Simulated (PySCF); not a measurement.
**A diatomic session: NaO+**

Aim: find the lowest electronic state of NaO+, scan its bond at several levels of theory, and get bond length, wavenumber and dissociation energy from each curve.

Computed with PySCF 2.14.0. Level: Na STO-3G, O STO-3G, no relativity.

## 1. Input

A driver script around PySCF takes these settings:

* atoms: Na, O
* charge: 1
* basis: Na STO-3G, O STO-3G
* Hamiltonian: no relativity
* basis functions: 14
* electrons treated: 18
* masses in u: 22.9898, 15.9949
* levels: PBE0, PBE, r²SCAN, r²SCAN0, r²SCANh, B2PLYP, ωB97X, HF, MP2, SCS-MP2, CCSD, CCSD(T)
* grid: 80 radial by 434 angular points
* occupations: held fixed by the projection of orbital angular momentum
* dissociation limit: Na+ + O, each in its ground configuration
* starting distance in angstrom: 2.275
* values of 2S to try: 0, 2

The run is started by

```bash
> OMP_NUM_THREADS=1 python dia.py task.json out
```

After the search, every level is run at each distance in turn; below they are sorted by level.

## 2. Which determinant to follow

At the starting distance of 2.275 Å the search finds these solutions (others can lie among them):

| 2Ms+1 | unpaired | term | E (eV) | ⟨S²⟩ | ⟨Lz²⟩ | μ (D) |
| --- | --- | --- | --- | --- | --- | --- |
| 3 | π ↑↑ | ³Σ⁻ | 0.00 | 2.00 | 0.00 | -3.75 |
| 3 | σ ↑, π ↑ | ³Π | 0.69 | 2.00 | 1.00 | -3.95 |
| 1 | π ↑↓ | not assigned | 0.93 | 1.00 | 2.00 | -3.75 |
| 1 | σ ↓, π ↑ | not assigned | 1.59 | 1.00 | 1.00 | -3.94 |
| 1 | none | not assigned | 3.48 | 0.00 | 2.00 | -3.74 |

5 of 10 solutions are listed, lowest first.

A term symbol stands only where ⟨S²⟩ and ⟨Lz²⟩ are near those of a pure state. A positive dipole points from Na to O; in an ion it is taken about the centre of mass and does not tell which atom is negative.

Followed over a short scan are these candidates:

```
2Ms+1  unpaired  R at minimum (Å)  energy at minimum (eV)
    3      π ↑↑              2.12                    0.00
    3  σ ↑, π ↑              2.16                    0.74
    1      π ↑↓              2.12                    0.93
    1  σ ↓, π ↑              2.16                    1.64
```

The search made 10 SCF attempts at the starting distance; with the short scans it took 2.1 s of wall time (1 thread of Arm Neoverse V1, shared host).

## 3. PBE0 along the bond

State followed: ³Σ⁻ (triplet), unpaired electrons π ↑↑. The scan is laid around 2.125 Å.

Log of the SCF at 2.125 Å:

```text
******** <class 'pyscf.dft.uks_symm.SymAdaptedUKS'> ********
method = SymAdaptedUKS
initial guess = minao
damping factor = 0
level_shift factor = 0
DIIS = <class 'pyscf.scf.diis.CDIIS'>
diis_start_cycle = 1
diis_space = 10
diis_damp = 0
SCF conv_tol = 1e-09
SCF conv_tol_grad = None
SCF max_cycles = 60
direct_scf = False
max_memory 909 MB (current use 218 MB)
number electrons alpha = 10  beta = 8
XC library pyscf.dft.libxc version 7.0.0
    S. Lehtola, C. Steigemann, M. J.T. Oliveira, and M. A.L. Marques.,  SoftwareX 7, 1–5 (2018)
XC functionals = PBE0
    C. Adamo and V. Barone.,  J. Chem. Phys. 110, 6158 (1999)
    M. Ernzerhof and G. E. Scuseria.,  J. Chem. Phys. 110, 5029 (1999)
small_rho_cutoff = 0
Overwritten attributes  get_jk get_k get_j get_occ get_hcore  of <class 'pyscf.dft.uks_symm.SymAdaptedUKS'>
<class 'pyscf.dft.uks_symm.SymAdaptedUKS'> does not have attributes  refdm
Set gradient conv threshold to 3.16228e-05
init E= -234.071227809177
cycle= 1 E= -234.072968670067  delta_E= -0.00174  |g|= 0.00104  |ddm|= 0.00738
cycle= 2 E= -234.072969372126  delta_E= -7.02e-07  |g|= 0.00051  |ddm|= 0.00216
cycle= 3 E= -234.072969472426  delta_E= -1e-07  |g|= 5.32e-05  |ddm|= 0.000438
cycle= 4 E= -234.072969473536  delta_E= -1.11e-09  |g|= 7.47e-07  |ddm|= 4.29e-05
cycle= 5 E= -234.072969473537  delta_E= -5.97e-13  |g|= 7.96e-08  |ddm|= 2.01e-06
Extra cycle  E= -234.072969473537  delta_E= -1.71e-13  |g|= 1.8e-08  |ddm|= 2.19e-07
converged SCF energy = -234.072969473537  <S^2> = 2.0012117  2S+1 = 3.0008077
```

The curve and what changes along it:

```csv
R (Å),E (eV),μ (D),Mulliken charge of Na (e),Mayer bond order,⟨S²⟩,HOMO (eV),LUMO (eV)
1.8275,0.5482,-2.85,0.85,0.29,2.00,-13.70,-7.75
1.9125,0.2385,-2.99,0.85,0.28,2.00,-13.49,-7.44
1.9975,0.0712,-3.14,0.86,0.27,2.00,-13.22,-7.12
2.0612,0.0139,-3.27,0.86,0.26,2.00,-12.99,-6.87
2.1250,0.0000,-3.40,0.87,0.25,2.00,-12.74,-6.61
2.1888,0.0188,-3.55,0.88,0.23,2.00,-12.47,-6.35
2.2738,0.0799,-3.75,0.89,0.21,2.00,-12.10,-6.01
2.3800,0.1919,-4.01,0.90,0.19,2.00,-11.62,-5.57
2.5075,0.3489,-4.35,0.92,0.15,2.00,-11.05,-5.06
2.6775,0.5547,-4.81,0.94,0.11,2.00,-10.32,-4.42
```

Fit: Re = 2.117 Å, ωe = 489 cm⁻¹, ωexe = 4.48 cm⁻¹, αe = 0.00436 cm⁻¹, Be = 0.3987 cm⁻¹, De = 1.11 eV, μ = -3.39 D.

Orbitals nearest the gap at 2.125 Å:

| spin | orbital | ε (eV) | filled | made of |
| --- | --- | --- | --- | --- |
| β | σ | -38.09 | yes | Na p 100 % |
| β | π | -38.08 | yes | Na p 100 % |
| β | π | -38.08 | yes | Na p 100 % |
| α | π | -38.08 | yes | Na p 100 % |
| α | σ | -33.18 | yes | O s 98 % |
| β | σ | -28.23 | yes | O s 98 % |
| α | π | -16.43 | yes | O p 100 % |
| α | π | -16.43 | yes | O p 100 % |
| α | σ | -14.41 | yes | O p 95 % |
| β | σ | -12.74 | yes | O p 93 % |
| β | π | -6.61 | no | O p 99 % |
| β | π | -6.61 | no | O p 99 % |
| α | σ | 0.04 | no | Na s 95 % |
| α | π | 7.10 | no | Na p 100 % |

Polarisability there: 2.9 bohr³ along the bond, 1.7 across it. Without diffuse functions these come out too small, above all across the bond.

## 4. Fields at the reference distance

The fields below are evaluated on a grid from the run's orbitals.

Frontier orbitals at PBE0 (alpha spin), with the share of their density that lies nearest to each atom:

```
orbital  energy (eV)   lies on
 HOMO-1       -16.43  O2 100 %
   HOMO       -14.41   O2 95 %
   LUMO         0.04  Na1 97 %
```

ELF in a plane through or near 2 of the atoms.

Values, 10 rows by 14 columns:
```
0.00 0.00 0.00 0.00 0.00 0.00 0.00 0.00 0.00 0.00 0.00 0.00 0.00 0.00
0.00 0.00 0.00 0.00 0.00 0.00 0.00 0.00 0.00 0.00 0.00 0.00 0.00 0.00
0.00 0.00 0.00 0.00 0.02 0.03 0.02 0.00 0.02 0.03 0.01 0.00 0.00 0.00
0.00 0.00 0.00 0.03 0.16 0.19 0.05 0.12 0.56 0.59 0.51 0.06 0.00 0.00
0.00 0.00 0.01 0.15 0.81 0.85 0.39 0.64 0.88 0.66 0.93 0.48 0.02 0.00
0.00 0.00 0.02 0.20 0.86 0.67 0.57 0.74 0.75 0.60 0.95 0.59 0.03 0.00
0.00 0.00 0.01 0.08 0.51 0.60 0.15 0.39 0.82 0.80 0.81 0.25 0.00 0.00
0.00 0.00 0.00 0.01 0.05 0.06 0.04 0.02 0.17 0.23 0.14 0.01 0.00 0.00
0.00 0.00 0.00 0.00 0.01 0.01 0.01 0.00 0.00 0.01 0.00 0.00 0.00 0.00
0.00 0.00 0.00 0.00 0.00 0.00 0.00 0.00 0.00 0.00 0.00 0.00 0.00 0.00
```
The map spans 7.3 Å across and 5.2 Å up, centred on the molecule. Atoms in the plane (x, y in Å): Na1 (-1.1, 0.0), O2 (1.1, 0.0).

log10 of the density (e/Å³) in the same plane.

Ten even steps from ' ' (-4.0) to '@' (2.8):
```
                                                        
                                                        
                                                        
            ............................                
            ....::::::::::....::::::::::..              
          ..::::::------::::::----------::::..          
        ..::::--========------============--::..        
      ....::--==++++++++======++++++++++++==--....      
      ....::--++**####**++==++**********++==--::..      
      ..::--==++##@@@@##++++++**##%%%%****++--::..      
      ..::--==++##@@@@##++++++**##%%%%****++--::..      
      ....::--++**####**++==++**********++==--::..      
      ....::--==++++++++======++++++**++++==--....      
        ..::::--========------============--::..        
          ..::::::------::::::----------::::..          
            ....::::::::::....::::::::::..              
            ............................                
                                                        
                                                        
                                                        
```
The map spans 7.3 Å across and 5.2 Å up, centred on the molecule. Atoms in the plane (x, y in Å): Na1 (-1.1, 0.0), O2 (1.1, 0.0).

On the surface of density 0.002 e/bohr³ the electrostatic potential runs from 4.00 V near O2 to 11.21 V near Na1.

The spin density lies nearest to O2 99 %.

## 5. Higher solutions at PBE0

State 2: ³Π (triplet), unpaired electrons σ ↑, π ↑, an excited solution.

Output of the SCF at 2.125 Å:

```text
[... 13 set-up lines left out, the same as in an earlier log ...]
max_memory 909 MB (current use 230 MB)
[... 8 set-up lines left out, the same as in an earlier log ...]
init E= -234.044084559585
cycle= 1 E= -234.045532411515  delta_E= -0.00145  |g|= 0.000717  |ddm|= 0.00702
cycle= 2 E= -234.045532744493  delta_E= -3.33e-07  |g|= 0.000318  |ddm|= 0.00117
cycle= 3 E= -234.04553278055  delta_E= -3.61e-08  |g|= 4.63e-05  |ddm|= 0.000246
cycle= 4 E= -234.045532781452  delta_E= -9.02e-10  |g|= 2.2e-06  |ddm|= 3.9e-05
Extra cycle  E= -234.045532781457  delta_E= -4.83e-12  |g|= 4.86e-07  |ddm|= 3.5e-06
converged SCF energy = -234.045532781457  <S^2> = 2.0001404  2S+1 = 3.0000936
```

Re = 2.151 Å, ωe = 343 cm⁻¹, ωexe = 6.53 cm⁻¹, αe = 0.00767 cm⁻¹, Be = 0.3862 cm⁻¹, μ = -3.64 D. Its minimum lies 0.75 eV above that of the lowest state.

State 3: Ms = 0 determinant of mixed spin (⟨S²⟩ = 1.00), unpaired electrons π ↑↓, an excited solution.

The SCF at the reference distance, 2.125 Å, printed:

```text
[... 13 set-up lines left out, the same as in an earlier log ...]
max_memory 909 MB (current use 240 MB)
number electrons alpha = 9  beta = 9
[... 7 set-up lines left out, the same as in an earlier log ...]
init E= -234.036939766786
cycle= 1 E= -234.038689197344  delta_E= -0.00175  |g|= 0.00105  |ddm|= 0.00742
cycle= 2 E= -234.038689910608  delta_E= -7.13e-07  |g|= 0.000513  |ddm|= 0.00218
cycle= 3 E= -234.038690012418  delta_E= -1.02e-07  |g|= 5.38e-05  |ddm|= 0.000442
cycle= 4 E= -234.038690013549  delta_E= -1.13e-09  |g|= 6.47e-07  |ddm|= 4.33e-05
cycle= 5 E= -234.03869001355  delta_E= -5.4e-13  |g|= 2.21e-08  |ddm|= 1.46e-06
Extra cycle  E= -234.03869001355  delta_E= 1.99e-13  |g|= 6.12e-09  |ddm|= 3.8e-08
converged SCF energy = -234.03869001355  <S^2> = 1  2S+1 = 2.236068
```

Re = 2.116 Å, ωe = 488 cm⁻¹; the determinant mixes terms (⟨S²⟩ = 1.00, ⟨Lz²⟩ = 2.00), so these belong to no real state. Its minimum lies 0.93 eV above that of the lowest state.

State 4: Ms = 0 determinant of mixed spin (⟨S²⟩ = 1.00), unpaired electrons σ ↓, π ↑, an excited solution.

Output of the SCF at 2.125 Å:

```text
[... 22 set-up lines left out, the same as in an earlier log ...]
init E= -234.011074284402
cycle= 1 E= -234.0125296347  delta_E= -0.00146  |g|= 0.000743  |ddm|= 0.00704
cycle= 2 E= -234.012529998618  delta_E= -3.64e-07  |g|= 0.000319  |ddm|= 0.00121
cycle= 3 E= -234.012530034556  delta_E= -3.59e-08  |g|= 5.01e-05  |ddm|= 0.000249
cycle= 4 E= -234.012530035537  delta_E= -9.81e-10  |g|= 2.04e-06  |ddm|= 3.95e-05
Extra cycle  E= -234.012530035541  delta_E= -3.27e-12  |g|= 5.31e-07  |ddm|= 3.09e-06
converged SCF energy = -234.012530035541  <S^2> = 1.0001191  2S+1 = 2.2361745
```

Re = 2.148 Å, ωe = 352 cm⁻¹; the determinant mixes terms (⟨S²⟩ = 1.00, ⟨Lz²⟩ = 1.00), so these belong to no real state. Its minimum lies 1.64 eV above that of the lowest state.

Energy (eV) from the lowest point of the lowest state:

| R (Å) | lowest | state 2 | state 3 | state 4 |
| --- | --- | --- | --- | --- |
| 1.827 | 0.548 | 1.138 | 1.477 | 2.039 |
| 1.913 | 0.239 | 0.927 | 1.169 | 1.825 |
| 1.998 | 0.071 | 0.809 | 1.003 | 1.707 |
| 2.061 | 0.014 | 0.765 | 0.946 | 1.662 |
| 2.125 | 0.000 | 0.747 | 0.933 | 1.645 |
| 2.189 | 0.019 | 0.748 | 0.952 | 1.647 |
| 2.274 | 0.080 | 0.770 | 1.013 | 1.671 |
| 2.380 | 0.192 | 0.816 | 1.125 | 1.720 |
| 2.507 | 0.349 | 0.881 | 1.281 | 1.790 |
| 2.678 | 0.555 | 0.963 | 1.486 | 1.878 |

## 6. PBE

Log of the SCF at 2.125 Å:

```text
[... 17 set-up lines left out, the same as in an earlier log ...]
XC functionals = PBE
    J. P. Perdew, K. Burke, and M. Ernzerhof.,  Phys. Rev. Lett. 77, 3865 (1996)
    J. P. Perdew, K. Burke, and M. Ernzerhof.,  Phys. Rev. Lett. 78, 1396 (1997)
    J. P. Perdew, K. Burke, and M. Ernzerhof.,  Phys. Rev. Lett. 77, 3865 (1996)
    J. P. Perdew, K. Burke, and M. Ernzerhof.,  Phys. Rev. Lett. 78, 1396 (1997)
[... 2 set-up lines left out, the same as in an earlier log ...]
init E= -234.01538900168
cycle= 1 E= -234.015920737202  delta_E= -0.000532  |g|= 0.017  |ddm|= 0.0668
cycle= 2 E= -234.015992485267  delta_E= -7.17e-05  |g|= 0.0118  |ddm|= 0.023
cycle= 3 E= -234.016042229557  delta_E= -4.97e-05  |g|= 0.000733  |ddm|= 0.00817
cycle= 4 E= -234.016042681797  delta_E= -4.52e-07  |g|= 4.21e-06  |ddm|= 0.00146
cycle= 5 E= -234.01604268181  delta_E= -1.26e-11  |g|= 1.12e-07  |ddm|= 7.31e-06
Extra cycle  E= -234.01604268181  delta_E= -5.68e-14  |g|= 4.31e-08  |ddm|= 2.78e-07
converged SCF energy = -234.01604268181  <S^2> = 2.0011829  2S+1 = 3.0007885
```

Re = 2.123 Å, ωe = 493 cm⁻¹, ωexe = 4.00 cm⁻¹, αe = 0.00403 cm⁻¹, Be = 0.3966 cm⁻¹, De = 1.24 eV, μ = -3.28 D.

[end of part 1 of 2]
